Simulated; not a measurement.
Input file:

```yaml
crystal:
  periodic: [false, false, false]
  atoms:
    - {symbol: P, position_ang: [0.007737, 0.002772, -0.034027]}
    - {symbol: H, position_ang: [1.196835, 0.025696, 0.351182]}
    - {symbol: H, position_ang: [-0.771005, 1.145552, 0.336505]}
    - {symbol: H, position_ang: [-0.663573, -1.256420, 0.357964]}
basis:
  gaussian: {orbitals: cc-pVDZ}
total_charge: 1
magnetization: {spin_polarized: false, initial_magnetization: 1}
correlation: {method: sc_nevpt2, electrons: valence, active_space: {window: {electrons: 5, orbitals: 4}, states: [{multiplicity: 2, weights: [0.5, 1]}], root: 0}}
scf: {lower_state_search: light}
```

```sh
$ dft run in.yaml --threads 1 --pin off --events-out ev --progress --plain --max-ram 2393MiB
```

Log:

```
604 factors; integrals over basis functions are off by at most 1.4e-7 eV
mean field evaluation 1: about -9309.4076 eV, gradient 9.5e0 eV
mean field evaluation 2: about -9309.4316 eV, gradient 9.5e0 eV
mean field evaluation 4: about -9309.9972 eV, gradient 5.9e-1 eV
mean field evaluation 8: about -9310.0019 eV, gradient 1.9e-2 eV
mean field -9310.00195508 eV, -342.1362613034 hartree, gradient 1.1e-6 eV, S^2 0.750000; 0 other end points of the search recorded, 0 dependent functions left out
reference -9310.00195508 eV, -342.1362613034 hartree; 9, 8 occupied and 24, 25 virtual orbitals, 604 factors
state -9310.19529366 eV, -342.1433663650 hartree
state -9304.75791768 eV, -341.9435464834 hartree
state -9310.19529366 eV, -342.1433663650 hartree; corrected -9312.81214166 eV, -342.2395337554 hartree
state -9304.75791768 eV, -341.9435464834 hartree; corrected -9307.42105228 eV, -342.0414148748 hartree
Total energy: -9312.81214166 eV, -342.2395337554 hartree
```

Ran on 1 thread of Arm Neoverse V1, shared host: 0.81 s wall, 0.07 GiB peak host memory.
